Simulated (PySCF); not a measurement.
# triplet H2O: levels of theory compared

Wanted: a comparison of 6 runs (UHF/3-21G, U-revPBE/aug-cc-pVTZ, UB3LYP/aug-cc-pVTZ, UCAM-B3LYP/aug-cc-pVTZ, UM06-L/aug-cc-pVTZ, UCCSD(T)/aug-cc-pVTZ) of triplet H2O. 

Program for the calculation: PySCF 2.14.0.

4 further runs of the same task are left out: 4 set aside as unsound or not needed.

## (1) The molecule

H2O has 3 atoms, charge 0, and is taken as a triplet. As SMILES of the parent species, `O`. The coordinates come from a PBE0-D4/def2-TZVP relaxation. That shape belongs to the parent species and isn't relaxed for this state.

Bond lengths: O1–H2 0.960 Å, O1–H3 0.960 Å. Angles: H2–O1–H3 105.1°.

## (2) A single-point energy at UHF/3-21G (run 1)

File run.py:

```python
from pyscf import gto

molecule = gto.M(
    atom=[
    ('O', (-0.302700, 0.200200, -0.140600)),
    ('H', (0.466500, 0.548400, 0.315300)),
    ('H', (-0.163800, -0.748600, -0.174700)),
],
    basis='3-21g',
    max_memory=1860,
    verbose=3,
    spin=2,
)

myscf = molecule.UHF()
myscf.conv_tol = 1e-10
myscf.kernel()
if not myscf.converged:
    myscf = myscf.newton().run(myscf.mo_coeff, myscf.mo_occ)

e_tot = myscf.e_tot
print('E = %.10f Eh' % e_tot)
```

Started as:

```
$ OMP_NUM_THREADS=1 python run.py
```

The program printed:

```text
WARN: HOMO 0.15434974016398 >= LUMO -0.46129775174629

converged SCF energy = -75.3185789354596  <S^2> = 2.0034513  2S+1 = 3.0023
E = -75.3185789355 Eh
```

Wall time 0.52 s (1 thread of Arm Neoverse V2, shared host); peak memory 0.12 GiB.

## (3) A single-point energy at U-revPBE/aug-cc-pVTZ (run 2)

File input.py:

```python
from pyscf import gto, dft

mol = gto.Mole()
mol.atom = 'O -0.302700 0.200200 -0.140600; H 0.466500 0.548400 0.315300; H -0.163800 -0.748600 -0.174700'
mol.spin = 2
mol.basis = 'aug-cc-pvtz'
mol.verbose = 3
mol.charge = 0
mol.max_memory = 1860
mol.build()

myscf = dft.UKS(mol, xc='revpbe')
myscf.conv_tol = 1e-10
myscf.grids.level = 5
myscf.kernel()
if not myscf.converged:
    myscf = myscf.newton().run(myscf.mo_coeff, myscf.mo_occ)

energy = myscf.e_tot
print('E(%s) = %.9f' % ('REVPBE', energy))
```

Started as:

```
$ OMP_NUM_THREADS=1 python input.py
```

The program printed:

```text
WARN: HOMO -0.046965112349092 >= LUMO -0.400193901997625

WARN: HOMO -0.131904136041767 >= LUMO -0.423897972753004

WARN: HOMO -0.109914962155655 >= LUMO -0.392524183825358

WARN: HOMO -0.108230812913193 >= LUMO -0.381343391833589

WARN: HOMO -0.109265155150783 >= LUMO -0.384941391185134

WARN: HOMO -0.109366324412548 >= LUMO -0.384891026982281

WARN: HOMO -0.109328530830725 >= LUMO -0.38481812973064

WARN: HOMO -0.109331662612856 >= LUMO -0.384821056361105

WARN: HOMO -0.109331193551785 >= LUMO -0.384820897442633

WARN: HOMO -0.109331237855502 >= LUMO -0.38482075680005

converged SCF energy = -76.1815903816746  <S^2> = 2.0017248  2S+1 = 3.0011497
E(REVPBE) = -76.181590382
```

Wall time 6.9 s (1 thread of Arm Neoverse V2, shared host); peak memory 0.43 GiB.

Runs 3 to 4 aren't shown in full; the table further down has their settings and results.

## (4) A single-point energy at UM06-L/aug-cc-pVTZ (run 5)

File start.xyz:

```xyz
3

O     -0.302700     0.200200    -0.140600
H      0.466500     0.548400     0.315300
H     -0.163800    -0.748600    -0.174700
```

File input.py:

```python
from pyscf import gto, dft

mol = gto.M(
    atom='start.xyz',
    spin=2,
    max_memory=1860,
    basis='aug-cc-pvtz',
    verbose=4,
)

mf = dft.UKS(mol, xc='m06-l')
mf.grids.level = 5
mf.conv_tol = 1e-10
mf.kernel()
if not mf.converged:
    mf = mf.newton().run(mf.mo_coeff, mf.mo_occ)

energy = mf.e_tot
print(f'total energy: {energy:.8f} hartree')
```

Started as:

```
$ OMP_NUM_THREADS=1 python input.py
```

The program printed:

```text
PySCF version 2.14.0

[INPUT] num. atoms = 3
[INPUT] num. electrons = 10
[INPUT] charge = 0
[INPUT] spin (= nelec alpha-beta = 2S) = 2
[INPUT] symmetry False subgroup None
[INPUT] Mole.unit = angstrom
[INPUT] Symbol           X                Y                Z      unit          X                Y                Z       unit  Magmom
[INPUT]  1 O     -0.302700000000   0.200200000000  -0.140600000000 AA   -0.572020097906   0.378323170138  -0.265695493114 Bohr   0.0
[INPUT]  2 H      0.466500000000   0.548400000000   0.315300000000 AA    0.881557237110   1.036325806711   0.595830647075 Bohr   0.0
[INPUT]  3 H     -0.163800000000  -0.748600000000  -0.174700000000 AA   -0.309537139204  -1.414648976849  -0.330135153962 Bohr   0.0

[... 47 lines left out ...]
[... the frontier-level lines of each cycle are left out ...]
[... 11 lines left out ...]
[... 11 lines left out ...]
[... 11 lines left out ...]
[... 11 lines left out ...]
[... 1 line left out ...]
cycle= 10 E= -76.1726685514273  delta_E= -5.85e-09  |g|= 7.91e-06  |ddm|= 0.00195


cycle= 11 E= -76.172668551557  delta_E= -1.3e-10  |g|= 2.77e-06  |ddm|= 0.000359


cycle= 12 E= -76.1726685515652  delta_E= -8.24e-12  |g|= 7.65e-07  |ddm|= 0.000103


Extra cycle  E= -76.1726685515655  delta_E= -2.42e-13  |g|= 7.53e-07  |ddm|= 7.77e-06
converged SCF energy = -76.1726685515655  <S^2> = 2.0039287  2S+1 = 3.002618
total energy: -76.17266855 hartree
```

It took 24 s on 1 thread of Arm Neoverse V2, shared host; peak memory 0.48 GiB.

## (5) The energy at UCCSD(T)/aug-cc-pVTZ (run 6)

File input.py:

```python
from pyscf import gto, cc

molecule = gto.M(
    atom='O -0.302700 0.200200 -0.140600; H 0.466500 0.548400 0.315300; H -0.163800 -0.748600 -0.174700',
    verbose=4,
    spin=2,
    basis='aug-cc-pvtz',
    max_memory=1860,
)

hf = molecule.UHF()
hf.conv_tol = 1e-10
hf.kernel()
if not hf.converged:
    hf = hf.newton().run(hf.mo_coeff, hf.mo_occ)

mycc = cc.CCSD(hf, frozen=1)
mycc.kernel()
e_t = mycc.ccsd_t()
etot = mycc.e_tot + e_t
print('E = %.10f Eh' % etot)
```

Started as:

```
$ OMP_NUM_THREADS=1 python input.py
```

The program printed:

```text
PySCF version 2.14.0

[INPUT] num. atoms = 3
[INPUT] num. electrons = 10
[INPUT] charge = 0
[INPUT] spin (= nelec alpha-beta = 2S) = 2
[INPUT] symmetry False subgroup None
[INPUT] Mole.unit = angstrom
[INPUT] Symbol           X                Y                Z      unit          X                Y                Z       unit  Magmom
[INPUT]  1 O     -0.302700000000   0.200200000000  -0.140600000000 AA   -0.572020097906   0.378323170138  -0.265695493114 Bohr   0.0
[INPUT]  2 H      0.466500000000   0.548400000000   0.315300000000 AA    0.881557237110   1.036325806711   0.595830647075 Bohr   0.0
[INPUT]  3 H     -0.163800000000  -0.748600000000  -0.174700000000 AA   -0.309537139204  -1.414648976849  -0.330135153962 Bohr   0.0

[... 27 lines left out ...]
WARN: HOMO 0.0147366727303826 >= LUMO -0.478353774492943
[... 5 lines left out ...]
WARN: HOMO -0.186243304817035 >= LUMO -0.226555311548166
[... 42 lines left out ...]
converged SCF energy = -75.8415380298932  <S^2> = 2.0063703  2S+1 = 3.0042439
[... 12 lines left out ...]
Init t2, MP2 energy = -0.212411259433694
[... 13 lines left out ...]
UCCSD converged
[... 2 lines left out ...]
E = -76.0760222997 Eh
```

Run time: 47 s. Hardware: 1 thread of Arm Neoverse V2, shared host; peak memory 3.2 GiB.

## (6) The series

| run | level | integration grid | frozen core orbitals | energy (Eh) | dipole moment (D) of the reference | HOMO energy (eV) | ⟨S²⟩ | wall time |
| --- | --- | --- | --- | --- | --- | --- | --- | --- |
| 1 | UHF/3-21G | – | – | -75.318579 | 0.04 | -3.49 | 2.003 | 0.52 s |
| 2 | U-revPBE/aug-cc-pVTZ | 5 | – | -76.181590 | 1.21 | -2.98 | 2.002 | 6.9 s |
| 3 | UB3LYP/aug-cc-pVTZ | 5 | – | -76.206522 | 1.12 | -3.53 | 2.002 | 7.8 s |
| 4 | UCAM-B3LYP/aug-cc-pVTZ | 5 | – | -76.175680 | 1.19 | -4.58 | 2.002 | 11 s |
| 5 | UM06-L/aug-cc-pVTZ | 5 | – | -76.172669 | 1.73 | -2.71 | 2.004 | 24 s |
| 6 | UCCSD(T)/aug-cc-pVTZ | – | 1 | -76.076022 | 1.60 | -5.11 | 2.006 | 47 s |

## (7) Outcome

| quantity | value |
| --- | --- |
| run 6: total energy | -76.07602 Eh |
| run 6: dipole moment (Hartree–Fock density) | 1.60 D |
| run 6: HOMO energy (Hartree–Fock orbitals) (highest over α and β) | -5.11 eV |
| run 6: LUMO energy (Hartree–Fock orbitals) (lowest over α and β) | -1.76 eV |
| run 6: correlation energy (1 core orbital frozen) | -234.5 mEh |
| run 6: (T) correction | -6.23 mEh |
| run 6: ⟨S²⟩ of the reference determinant | 2.006 |
| run 6: T1 diagnostic | 0.017 |

Over runs 1, 2, 3, 4, 5 the dipole moment (its size) runs from 0.04 D (UHF/3-21G) to 1.73 D (UM06-L/aug-cc-pVTZ). The two ends differ in method and basis. Totals of different functionals can't be ranked against each other. All runs together took 98 s, the longest 47 s.
